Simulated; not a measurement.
# A relaxation, step by step

C2H5N2, doublet, PBE0-D4/def2-TZVP. Settings:

```yaml
hamiltonian: {xc: pbe0, dispersion: d4}
relax: {f_tol: 0.005, max_steps: 200}
```

Start, a step off a saddle point along its unstable mode:

```
9
angstrom
H 0.5398 0.0565 0.7098
C 0.3925 0.0499 -0.9897
C -0.9463 -0.1223 -1.2244
N -2.0737 -0.2672 -1.4498
N 0.4643 0.0478 1.5604
H 1.0655 -0.7908 -1.1435
H 0.8299 1.0346 -1.1335
H -0.0693 -0.8017 1.8335
H -0.2028 0.7932 1.8370
```

```json
{"step": "1", "energy less the last (meV)": "1410.1", "largest force component (eV/Å)": "13.637"}
{"step": "10", "energy less the last (meV)": "65.5", "largest force component (eV/Å)": "0.034"}
{"step": "19", "energy less the last (meV)": "58.1", "largest force component (eV/Å)": "0.137"}
{"step": "28", "energy less the last (meV)": "52.3", "largest force component (eV/Å)": "0.125"}
{"step": "37", "energy less the last (meV)": "48.7", "largest force component (eV/Å)": "0.113"}
{"step": "46", "energy less the last (meV)": "38.5", "largest force component (eV/Å)": "0.117"}
{"step": "55 (rejected trial)", "energy less the last (meV)": "69.4", "largest force component (eV/Å)": "0.766"}
{"step": "64 (rejected trial)", "energy less the last (meV)": "18.4", "largest force component (eV/Å)": "0.387"}
{"step": "73", "energy less the last (meV)": "7.7", "largest force component (eV/Å)": "0.100"}
{"step": "82", "energy less the last (meV)": "2.8", "largest force component (eV/Å)": "0.070"}
{"step": "91", "energy less the last (meV)": "1.3", "largest force component (eV/Å)": "0.065"}
{"step": "100", "energy less the last (meV)": "0.5", "largest force component (eV/Å)": "0.029"}
{"step": "109", "energy less the last (meV)": "0.3", "largest force component (eV/Å)": "0.024"}
{"step": "118", "energy less the last (meV)": "0.2", "largest force component (eV/Å)": "0.007"}
{"step": "127", "energy less the last (meV)": "0.2", "largest force component (eV/Å)": "0.007"}
{"step": "136", "energy less the last (meV)": "0.1", "largest force component (eV/Å)": "0.022"}
{"step": "139", "energy less the last (meV)": "0.0", "largest force component (eV/Å)": "0.001"}
```

Step 109, positions (Å) and forces (eV/Å):

| atom | x | y | z | Fx | Fy | Fz |
| --- | --- | --- | --- | --- | --- | --- |
| H1 | 0.175 | -0.660 | 3.373 | -0.005 | 0.001 | -0.004 |
| C2 | 0.265 | 0.005 | -2.861 | 0.004 | 0.003 | 0.002 |
| C3 | 0.312 | 0.114 | -1.489 | -0.001 | -0.001 | -0.004 |
| N4 | 0.352 | 0.206 | -0.330 | 0.000 | 0.000 | -0.002 |
| N5 | -0.596 | -0.216 | 2.887 | 0.013 | 0.010 | -0.014 |
| H6 | 0.536 | -0.926 | -3.339 | -0.001 | -0.001 | 0.003 |
| H7 | -0.043 | 0.851 | -3.460 | -0.002 | -0.001 | 0.002 |
| H8 | -0.299 | -0.081 | 1.925 | -0.008 | -0.002 | 0.024 |
| H9 | -0.702 | 0.706 | 3.294 | 0.000 | -0.009 | -0.007 |

Step 118, positions (Å) and forces (eV/Å):

```csv
atom,x,y,z,Fx,Fy,Fz
H1,0.163,-0.669,3.360,-0.001,0.001,0.000
C2,0.253,-0.002,-2.844,-0.007,0.004,0.004
C3,0.343,0.143,-1.479,0.001,0.000,0.002
N4,0.419,0.266,-0.324,0.000,0.000,0.002
N5,-0.597,-0.231,2.854,0.000,0.002,0.002
H6,0.480,-0.955,-3.302,0.003,-0.006,-0.004
H7,-0.051,0.834,-3.458,0.002,0.002,-0.003
H8,-0.265,-0.062,1.911,0.000,0.000,0.000
H9,-0.745,0.676,3.281,0.001,-0.003,-0.002
```

Step 127, positions (Å) and forces (eV/Å):

| atom | x | y | z | Fx | Fy | Fz |
| --- | --- | --- | --- | --- | --- | --- |
| H1 | 0.170 | -0.667 | 3.349 | -0.001 | 0.001 | 0.001 |
| C2 | 0.243 | -0.009 | -2.830 | 0.002 | -0.002 | -0.001 |
| C3 | 0.360 | 0.170 | -1.470 | -0.001 | -0.001 | -0.007 |
| N4 | 0.458 | 0.321 | -0.321 | 0.000 | 0.001 | 0.003 |
| N5 | -0.593 | -0.249 | 2.830 | 0.002 | 0.001 | 0.000 |
| H6 | 0.421 | -0.984 | -3.264 | -0.002 | 0.007 | 0.003 |
| H7 | -0.029 | 0.824 | -3.464 | 0.001 | -0.004 | 0.003 |
| H8 | -0.242 | -0.049 | 1.900 | 0.000 | 0.000 | -0.001 |
| H9 | -0.788 | 0.643 | 3.269 | 0.000 | -0.001 | 0.001 |

Last step (139):

```
9
angstrom
H 0.2283 -0.6182 3.3469
C 0.2371 -0.0163 -2.8153
C 0.3590 0.2124 -1.4636
N 0.4616 0.4052 -0.3205
N -0.5652 -0.2923 2.8086
H 0.2840 -1.0263 -3.1984
H 0.0911 0.8132 -3.4932
H -0.2151 -0.0425 1.8895
H -0.8808 0.5648 3.2459
```

Hardware: 4 CPU threads of an Arm Neoverse V1, shared host. Wall time about 3.8 min.
